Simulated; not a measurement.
The input, for the program:

```yaml
crystal:
  periodic: [false, false, false]
  atoms:
    - {symbol: P, position_ang: [0.000000, 0.000000, -1.820400]}
    - {symbol: B, position_ang: [0.000000, 0.000000, -0.059200]}
    - {symbol: Si, position_ang: [0.000000, 0.000000, 1.879600]}
basis:
  gaussian: {orbitals: cc-pVDZ}
total_charge: 1
magnetization: {spin_polarized: true, initial_magnetization: 7}
correlation: {method: bccd, electrons: outside_noble_gas}
accuracy: high
output: {forces: true}
```

```sh
$ dft run in.yaml --threads 1 --pin off --events-out ev --progress --plain --max-ram 2393MiB
```

How does this run end?

Converged. The settings were drawn as a stress test.
```
983 factors; integrals over basis functions are off by at most 3.2e-9 eV
mean field evaluation 1: about -17787.9614 eV, gradient 1.2e1 eV
mean field evaluation 2: about -17788.4701 eV, gradient 1.2e1 eV
mean field evaluation 4: about -17789.9076 eV, gradient 1.9e0 eV
mean field evaluation 8: about -17789.9962 eV, gradient 2.9e-1 eV
mean field evaluation 16: about -17790.0007 eV, gradient 6.5e-9 eV
mean field evaluation 32: about -17789.3609 eV, gradient 5.9e0 eV
mean field evaluation 64: about -17778.5873 eV, gradient 1.8e1 eV
mean field evaluation 96: about -17790.0005 eV, gradient 4.1e-2 eV
mean field evaluation 128: about -17785.3309 eV, gradient 8.8e0 eV
mean field evaluation 160: about -17786.2362 eV, gradient 2.3e-2 eV
...
cycle  16  -4.80704640 eV  change   -1.8e-7 eV  update   2.9e-7
cycle  17  -4.80704632 eV  change    8.5e-8 eV  update   1.1e-7
cycle  18  -4.80704636 eV  change   -4.3e-8 eV  update   4.9e-8
cycle  19  -4.80704635 eV  change    8.3e-9 eV  update   2.5e-8
cycle  20  -4.80704648 eV  change   -1.3e-7 eV  update   8.4e-8
cycle  21  -4.80704649 eV  change   -1.1e-8 eV  update   3.6e-8
cycle  22  -4.80704650 eV  change   -6.4e-9 eV  update   1.4e-8
cycle  23  -4.80704650 eV  change   -5.8e-9 eV  update   5.8e-9
cycle  24  -4.80704650 eV  change   -1.4e-9 eV  update   1.9e-9
cycle  25  -4.80704650 eV  change  -2.5e-10 eV  update  8.0e-10
the calculation of the forces begins
Total energy: -17794.80774440 eV, -653.9471228529 hartree
Atom 0 at     0.000000     0.000000    -1.820400 Å, force    -0.000000     0.000000    -5.827415 eV/Å
Atom 1 at     0.000000     0.000000    -0.059200 Å, force     0.000000    -0.000000     5.433957 eV/Å
Atom 2 at     0.000000     0.000000     1.879600 Å, force    -0.000000     0.000000     0.393457 eV/Å
Dipole moment:    -0.000000    -0.000000    -0.454425 e Å
```

Run time: the BCCD/cc-pVDZ run behind this (3 atoms in its input) took 9 s on one thread of Arm Neoverse V2. The host was shared with other jobs. The program was a development build.
